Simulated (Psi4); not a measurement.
**C2H2F (SMILES C=[C]F): UM06-L/6-31G(d) (spherical functions, sweep point 4)**

What is the vertical electron affinity of C2H2F at UM06-L/6-31G* (spherical functions, sweep point 4)? The job is set up through a Python script.

Program for the calculation: Psi4 1.11.

4 further runs of the same task are left out: 4 set aside as unsound or not needed.

## Step 1: The molecule

C2H2F has 5 atoms, charge 0, and is taken as a doublet. As SMILES, `C=[C]F`. The shape is that of a PBE0-D4/def2-TZVP optimisation.

Bond lengths: C1–C2 1.309 Å, C2–F3 1.302 Å, C1–H4 1.087 Å, C1–H5 1.080 Å. Angles: C1–C2–F3 130.3°, C2–C1–H4 120.7°, C2–C1–H5 119.9°, H4–C1–H5 119.4°.

## Step 2: The energy at UM06-L/6-31G(d) (spherical functions, sweep point 4)

Input file job.py:

```python
import psi4

psi4.set_memory('1600 MB')
psi4.set_num_threads(1)
psi4.set_output_file('c2h2f.out', False)

mol = psi4.geometry("""
0 2
C      0.488200    -0.200400     0.008400
C     -0.592700     0.393700     0.447100
F     -1.725600     0.629500    -0.148900
H      0.534700    -0.590400    -1.005400
H      1.345200    -0.306200     0.657500
units angstrom
symmetry c1
""")

psi4.set_options({
    'basis': '6-31G*',
    'reference': 'uks',
    'puream': True,
    'scf_type': 'pk',
    'dft_radial_points': 50,
    'dft_spherical_points': 194,
    'maxiter': 150,
})

result, w = psi4.energy("M06-L", return_wfn=True)
print(f'M06-L energy: {result:.10f} Eh')
```

Launch:

```console
$ python job.py
```

c2h2f.out, shortened:

```text
[...]
  Running in c1 symmetry.
[...]
  Nuclear repulsion =   60.961139739115154
[...]
  Multiplicity = 2
[...]
  Nalpha       = 12
  Nbeta        = 11
[...]
    Number of basis functions: 46
[...]
   @UKS iter   1:  -176.92993046979578   -1.88194e-01   1.24633e-02 DIIS/ADIIS
[...]
   @UKS iter  11:  -177.10779123124817   -1.21795e-08   3.41473e-07 DIIS
[...]
   @S^2 Observed:                7.649497655E-01
[...]
    Orbital Energies [Eh]
    ---------------------
    Alpha Occupied:
       1A    -24.561836     2A    -10.161337     3A    -10.060430
       4A     -1.247424     5A     -0.739336     6A     -0.579597
       7A     -0.464740     8A     -0.461954     9A     -0.446807
      10A     -0.386232    11A     -0.244388    12A     -0.220357
    Alpha Virtual:
      13A     -0.002769    14A      0.104056    15A      0.130091
      16A      0.243368    17A      0.318808    18A      0.503667
      19A      0.528236    20A      0.536723    21A      0.587936
      22A      0.625091    23A      0.664163    24A      0.797515
      25A      0.849465    26A      0.895390    27A      1.064312
[...]
  @UKS Final Energy:  -177.10779123124817
   => Energetics <=
    Nuclear Repulsion Energy =             60.9611397391151542
    One-Electron Energy =                -363.0802804363241307
    Two-Electron Energy =                 147.0093655208145549
    DFT Exchange-Correlation Energy =     -21.9980160548537320
    Empirical Dispersion Energy =           0.0000000000000000
    VV10 Nonlocal Energy =                  0.0000000000000000
    Total Energy =                       -177.1077912312481715
[...]
 Multipole Moments:
 ------------------------------------------------------------------------------------
     Multipole            Electronic (a.u.)      Nuclear  (a.u.)        Total (a.u.)
 ------------------------------------------------------------------------------------
 L = 1.  Multiply by 2.5417464519 to convert [e a0] to [Debye]
 Dipole X            :         -3.7978608            4.0554146            0.2575538
 Dipole Y            :          1.5865339           -1.7111878           -0.1246539
 Dipole Z            :          0.1745533           -0.2330006           -0.0584472
 Magnitude           :                                                    0.2920422
[...]
```

Standard output:

```text
M06-L energy: -177.1077912312 Eh
```

Wall time 2.9 s (1 thread of Intel Xeon 6975P-C (Granite Rapids), shared host); peak memory 0.35 GiB.

## Step 3: The singlet anion at the same level

Input file c2h2f.py:

```python
import psi4

psi4.set_memory(1600000000)
psi4.set_num_threads(1)
psi4.core.set_output_file('c2h2f.out', False)

molecule = psi4.geometry("""
-1 1
C      0.488200    -0.200400     0.008400
C     -0.592700     0.393700     0.447100
F     -1.725600     0.629500    -0.148900
H      0.534700    -0.590400    -1.005400
H      1.345200    -0.306200     0.657500
symmetry c1
""")

psi4.set_options({
    'puream': True,
    'scf_type': 'pk',
    'dft_radial_points': 50,
    'dft_spherical_points': 194,
})

E = psi4.energy('m06-l/6-31G*')
print('E =', round(E, 9))
```

Launch:

```console
$ python c2h2f.py
```

c2h2f.out, shortened:

```text
[...]
  Running in c1 symmetry.
[...]
  Nuclear repulsion =   60.961139739115154
[...]
  Multiplicity = 1
[...]
  Nalpha       = 12
  Nbeta        = 12
[...]
    Number of basis functions: 46
[...]
   @RKS iter   1:  -176.78706572854281   -4.53290e-02   1.57581e-02 DIIS/ADIIS
[...]
   @RKS iter   9:  -177.08633540038261   -1.28533e-08   4.69545e-07 DIIS
[...]
    Orbital Energies [Eh]
    ---------------------
    Doubly Occupied:
       1A    -24.251945     2A     -9.777212     3A     -9.760075
       4A     -0.942351     5A     -0.426131     6A     -0.281128
       7A     -0.164473     8A     -0.152293     9A     -0.151417
      10A     -0.105038    11A      0.054285    12A      0.163545
[...]
  @RKS Final Energy:  -177.08633540038261
   => Energetics <=
    Nuclear Repulsion Energy =             60.9611397391151542
    One-Electron Energy =                -370.0300918241121053
    Two-Electron Energy =                 154.3240676823009494
    DFT Exchange-Correlation Energy =     -22.3414509976866071
    Empirical Dispersion Energy =           0.0000000000000000
    VV10 Nonlocal Energy =                  0.0000000000000000
    Total Energy =                       -177.0863354003826089
[...]
 Multipole Moments:
 ------------------------------------------------------------------------------------
     Multipole            Electronic (a.u.)      Nuclear  (a.u.)        Total (a.u.)
 ------------------------------------------------------------------------------------
 L = 1.  Multiply by 2.5417464519 to convert [e a0] to [Debye]
 Dipole X            :         -4.7332548            4.0554146           -0.6778402
 Dipole Y            :          1.7677497           -1.7111878            0.0565619
 Dipole Z            :         -0.3543535           -0.2330006           -0.5873541
 Magnitude           :                                                    0.8986943
[...]
```

The script printed:

```text
E = -177.0863354
```

Wall time 2.5 s (1 thread of Intel Xeon 6975P-C (Granite Rapids), shared host); peak memory 0.35 GiB.

## Step 4: What came out

Level: UM06-L/6-31G* (spherical functions, sweep point 4).

| quantity | value |
| --- | --- |
| doublet C2H2F: total energy | -177.10779 Eh |
| doublet C2H2F: dipole moment | 0.74 D |
| doublet C2H2F: HOMO energy (highest over α and β) | -6.00 eV |
| doublet C2H2F: LUMO energy (lowest over α and β) | -2.53 eV |
| doublet C2H2F: ⟨S²⟩ | 0.765 |
| singlet anion: total energy | -177.08634 Eh |
| singlet anion: HOMO energy | 4.45 eV |
| singlet anion: LUMO energy | 8.47 eV |
| singlet anion: HOMO–LUMO gap (to an unbound level, set by the basis) | 4.02 eV |
| vertical electron affinity (to the singlet anion) | -0.584 eV |

The anion lies 0.58 eV (13.5 kcal/mol) above the neutral: the electron isn't bound at this level, and such a value depends on the basis. Without diffuse functions anions come out too high. The HOMO (singlet anion) lies at positive energy, 4.45 eV, as semi-local functionals often give for anions; only total energies tell whether the electron is bound.
